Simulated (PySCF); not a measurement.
Match the calculated data to a structure.

All candidates are C5H8S.

| technique | computed result |
| --- | --- |
| Triplet | lowest triplet excitation (Tamm–Dancoff): 4.26 eV [TDA CAM-B3LYP/def2-SVPD] |
| UV, strongest line | among the 8 lowest singlet transitions: S4 at 6.83 eV (182 nm, f = 0.298) [TDDFT CAM-B3LYP/def2-SVPD] |
| UV, first state | lowest singlet excitation: 5.50 eV (225 nm, f = 0.005) [TDDFT CAM-B3LYP/def2-SVPD] |
| Dipole | 1.37 D [CAM-B3LYP/def2-SVPD] |
| Rotational structure | rotational constants A, B, C: 8.327, 1.606, 1.493 GHz [GFN2-xTB] |
| Polarisability | 78.9 au [CAM-B3LYP/def2-SVPD] |

Electronic properties: PySCF, gas phase, density fitting. Levels stand in brackets. One conformer (not necessarily the lowest) at the GFN2-xTB geometry, without solvent, vibrations or thermal averaging.

Question: Which candidate is it?
A. `C[C@@H]1CCC1=S`
B. `C=C1CC(S)C1`
C. `CCCC=C=S`
D. `CCC(C)=C=S`

Answer: B. It is `C=C1CC(S)C1`. Numbering: `[CH2:1]=[C:2]1[CH2:3][CH:4]([SH:5])[CH2:6]1`. Its formula, C5H8S, gives 2 degrees of unsaturation: 1 ring and 1 π bond in the structure found. The optimised geometry has point group Cs and is an asymmetric top.

The others, at the same levels:
- `CCCC=C=S` fails: its computed lowest singlet excitation is 2.37 eV (523 nm, f = 0.000) (against 5.50 eV), lowest triplet excitation (Tamm–Dancoff) is 2.04 eV (against 4.26 eV) and static isotropic polarisability is 84.7 au (against 78.9 au).
- `CCC(C)=C=S` fails: its computed lowest singlet excitation is 2.25 eV (551 nm, f = 0.000) (against 5.50 eV), lowest triplet excitation (Tamm–Dancoff) is 1.91 eV (against 4.26 eV) and strongest line among the 8 lowest singlet transitions is S6 at 6.50 eV (191 nm, f = 0.395) (against S4 at 6.83 eV).
- `C[C@@H]1CCC1=S` fails: its computed lowest singlet excitation is 2.52 eV (492 nm, f = 0.000) (against 5.50 eV), lowest triplet excitation (Tamm–Dancoff) is 2.09 eV (against 4.26 eV) and strongest line among the 8 lowest singlet transitions is S2 at 5.60 eV (221 nm, f = 0.215) (against S4 at 6.83 eV).

Each candidate is one conformer, not necessarily the lowest. Dipoles, sizes and rotational constants follow the conformer. The torsions of the flexible species, by atom-mapped SMILES:
- `[CH2:1]=[C:2]1[CH2:3][CH:4]([SH:5])[CH2:6]1`: H–S5–C4–C3 -52°
- `[CH3:1][CH2:2][CH2:3][CH:4]=[C:5]=[S:6]`: C1–C2–C3–C4 -65°, C2–C3–C4–C5 113°
- `[CH3:1][CH2:2][C:3]([CH3:4])=[C:5]=[S:6]`: C1–C2–C3–C4 -81°

Run times: 4 timed runs behind this (TDDFT CAM-B3LYP/def2-SVPD; inputs of 14 atoms) took 27 to 92 s of wall time each, on one thread of various Arm Neoverse and Intel Xeon processors (where recorded). Some hosts were shared with other jobs, which can slow a run.
